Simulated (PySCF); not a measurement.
Level of theory: PBE-D3(BJ)/def2-TZVP // B3LYP-D3(BJ)/def2-TZVP in PySCF. All species are isolated molecules in the gas phase. One relaxed conformer stands for a flexible species; it need not be the lowest. Excitations are Tamm–Dancoff values on a coarser integration grid. The basis has no diffuse functions, so Rydberg states are missing or too high.

Reference species (SMILES): `CC` (neutral, multiplicity 1).

| Item | Value |
|---|---|
| HOMO–LUMO gap | 8.79 eV |
| S1–T1 gap (TDA) | 0.32 eV |
| S1 excitation (TDA) | 8.87 eV |

Changed species: `CCC(C)C` (C–C–C–C torsion 173°) (X = isopropyl; the reference has X = H).

What does the change do to the HOMO–LUMO gap, S1–T1 gap (TDA) and S1 excitation (TDA)?

the HOMO–LUMO gap falls by 0.95 eV, to 7.84 eV; the S1–T1 gap (TDA) decreases by 0.12 eV, to 0.20 eV; the S1 excitation (TDA) decreases by 0.95 eV, to 7.92 eV.
